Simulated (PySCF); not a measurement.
C₃H₄N₂, SMILES c1c[nH]cn1, point group Cs.

Force field and properties: B3LYP/pcSseg-1 (PySCF, grid level 2). Vibrational terms come from second-order perturbation theory with semi-diagonal cubic constants, by steps of ±0.6 along the normal coordinates of each isotopologue. The parent has the commonest isotopes.

Equilibrium geometry (Å):

```tsv
atom	x	y	z
C1	-0.9544	-0.7756	-0.0396
C2	-0.8121	0.5853	0.0406
N3	0.5487	0.8040	0.0269
C4	1.1542	-0.4173	-0.0596
N5	0.2749	-1.3901	-0.1015
H6	-1.8723	-1.3487	-0.0564
H7	-1.5247	1.3946	0.1040
H8	1.0093	1.7019	0.0726
H9	2.2305	-0.5301	-0.0877
```

Species: parent. Output of the displacement run:

```
mode    cm-1    km/mol   phi_rrr   E(+)/cm-1  E(-)/cm-1
  1    546.60   101.74       1.3     111.53     111.34
  2    647.87    12.09      -0.4     116.97     117.00
  3    684.17     5.80      -0.4     123.21     123.26
  4    733.23    38.14      -2.2     136.99     137.28
  5    814.18    33.56       0.2     150.51     150.43
  6    876.51     4.04       0.6     160.71     160.63
  7    908.07     8.17       1.1     163.51     163.44
  8    945.56     2.66      10.4     170.63     169.87
  9   1073.15    38.43     -94.9     190.00     196.92
 10   1091.05    23.41      -9.7     196.41     197.06
 11   1142.33     3.01      40.6     207.32     204.37
 12   1165.45     4.21     266.7     219.62     200.53
 13   1279.52     0.52      44.3     232.58     228.89
 14   1367.91     6.20     -42.5     245.02     247.89
 15   1433.24    13.58      44.9     259.91     256.84
 16   1499.78    16.57      79.0     272.94     267.23
 17   1556.39    13.49     -30.2     279.20     281.47
 18   3233.26     3.70    1367.7     634.90     536.73
 19   3236.82     0.67    1729.9     649.32     525.12
 20   3264.45     0.51   -1690.4     531.27     652.60
 21   3626.82    64.21   -2344.3     575.92     744.06
```

For the shielding of H7 (σe = 24.64 ppm):

| mode | ω (cm⁻¹) | Σr φrrs (cm⁻¹) | ∂σ/∂q | ∂²σ/∂q² |
| --- | --- | --- | --- | --- |
| 1 | 547 | 3 | 0.000 | -0.042 |
| 2 | 648 | -2 | 0.000 | -0.045 |
| 3 | 684 | 0 | 0.000 | -0.017 |
| 4 | 733 | -4 | 0.000 | -0.456 |
| 5 | 814 | 0 | 0.000 | -0.049 |
| 6 | 877 | 1 | 0.000 | -0.103 |
| 7 | 908 | 64 | 0.195 | -0.031 |
| 8 | 946 | 145 | -0.181 | -0.056 |
| 9 | 1073 | -249 | -0.207 | -0.177 |
| 10 | 1091 | 56 | -0.075 | -0.019 |
| 11 | 1142 | 227 | 0.081 | -0.070 |
| 12 | 1165 | 1043 | 0.193 | -0.015 |
| 13 | 1280 | 343 | 0.062 | -0.069 |
| 14 | 1368 | -409 | -0.210 | -0.072 |
| 15 | 1433 | 196 | 0.045 | -0.032 |
| 16 | 1500 | 189 | 0.224 | -0.189 |
| 17 | 1556 | -75 | -0.469 | -0.092 |
| 18 | 3233 | 189 | -0.551 | 0.044 |
| 19 | 3237 | 410 | -0.288 | 0.012 |
| 20 | 3264 | -316 | -1.449 | 0.255 |
| 21 | 3627 | 386 | -0.008 | -0.005 |

**Question.** Work out the zero-point average of this shielding.

**Answer.** With ⟨qs⟩ = −Σr φrrs/(4ωs) and ⟨qs²⟩ = 1/2: the mean displacements are -0.001, 0.001, 0.000, 0.001, 0.000, 0.000, -0.018, -0.038, 0.058, -0.013, -0.050, -0.224, -0.067, 0.075, -0.034, -0.031, 0.012, -0.015, -0.032, 0.024, -0.027. The anharmonic term Σ (∂σ/∂q)⟨q⟩ is -0.11 ppm, the harmonic term ¼ Σ ∂²σ/∂q² is -0.31 ppm, so ⟨σ⟩ = 24.22 ppm.

Cost: of two timed runs behind this (inputs of 9 atoms), the shorter needed 7.3 min of wall time and the longer 29 min, on one thread of Intel Xeon Platinum 8259CL. The hosts were shared with other jobs.
